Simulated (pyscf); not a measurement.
O=W(=O)(OH)–Cl (SMILES [O]=[W](=[O])([OH])[Cl]) + H₂O (SMILES O) → O=W(=O)(OH)–OH (SMILES [O]=[W](=[O])([OH])[OH]) + HCl (SMILES Cl) (four-centre exchange; singlet surface; Cl–W, H–O broken, O–W, Cl–H formed). Optimised with ωB97X-D3(BJ)/def2-SVP in PySCF. Energies in kcal/mol from the separated reactants.

| level | barrier | reaction energy |
|---|---|---|
| r²SCAN/def2-TZVP | 8.5 | +5.5 |
| B3LYP-D3(BJ)/def2-TZVP | … | +5.3 |
| PBE0-D3(BJ)/def2-TZVP | 10.0 | +6.3 |
| M06-2X/def2-TZVP | 10.0 | +5.2 |
| ωB97M-D3(BJ)/def2-TZVP | … | … |
| HF/def2-TZVP | 24.9 | +3.7 |

Q: Fill in the missing entries.

A: 
- B3LYP-D3(BJ)/def2-TZVP, barrier: 10.8
- ωB97M-D3(BJ)/def2-TZVP, barrier: 11.6
- ωB97M-D3(BJ)/def2-TZVP, reaction energy: +4.6

The functionals in the table span 3.0 kcal/mol in this barrier, from r²SCAN to ωB97M-D3(BJ)/def2-TZVP. On the reactant side the descent ends in an adduct with a O–W contact, 12.5 kcal/mol under the separated species and 23.2 kcal/mol under the saddle at ωB97X-D3(BJ)/def2-TZVP. On the product side the descent ends in a complex, 5.0 kcal/mol under the separated species and 7.7 kcal/mol under the saddle at ωB97X-D3(BJ)/def2-TZVP. What is counted as formed (O–W) is already present as a longer contact in the reactant adduct; forming that adduct is a step of its own. One saddle was located; it need not be the lowest between these sides. Elements past Kr carry the def2 core potentials, without spin-orbit coupling.
